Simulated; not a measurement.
in.yaml

```yaml
crystal:
  periodic: [false, false, false]
  atoms:
    - {symbol: B, position_ang: [0.000000, 0.000000, 0.234431]}
    - {symbol: O, position_ang: [0.000000, 0.000000, -1.641569]}
    - {symbol: H, position_ang: [0.000000, 0.000000, 1.407138]}
basis:
  gaussian: {orbitals: cc-pVDZ}
correlation: {method: sc_nevpt2, electrons: outside_noble_gas, active_space: {window: {electrons: 4, orbitals: 2}}}
output: {forces: true}
```

```sh
$ dft run in.yaml --threads 1 --pin off --events-out ev --progress --plain --max-ram 2393MiB
```

The program prints:

```
304 factors; integrals over basis functions are off by at most 6.8e-4 eV
mean field evaluation 1: about -2708.9293 eV, gradient 5.5e1 eV
mean field evaluation 2: about -2708.9293 eV, gradient 5.5e1 eV
mean field evaluation 4: about -2717.9306 eV, gradient 7.4e0 eV
mean field evaluation 8: about -2718.5428 eV, gradient 2.4e-1 eV
mean field evaluation 16: about -2711.1508 eV, gradient 1.8e-2 eV
mean field -2718.54302884 eV, -99.9046136154 hartree, gradient 8.6e-7 eV, S^2 0.000000; 3 other end points of the search recorded, 0 dependent functions left out; unrestricted orbitals would lower it
reference -2718.54302884 eV, -99.9046136154 hartree; 7, 7 occupied and 26, 26 virtual orbitals, 304 factors
state -2718.54302884 eV, -99.9046136154 hartree
state -2718.54302884 eV, -99.9046136154 hartree; corrected -2725.64082841 eV, -100.1654529385 hartree
WARN: 2 active orbitals are nearly empty or full. The corrections depend on them more than the energy does, and are more stable in an active space without them
the calculation of the forces begins
Error: an active orbital is full or empty, and SC-NEVPT2 has no forces then: leave it out of the active space
```

The run gave no result to rely on (stopped by an error).

Ran on 1 thread of Intel Xeon Platinum 8259CL, shared host: 0.42 s wall, 0.17 GiB peak host memory.
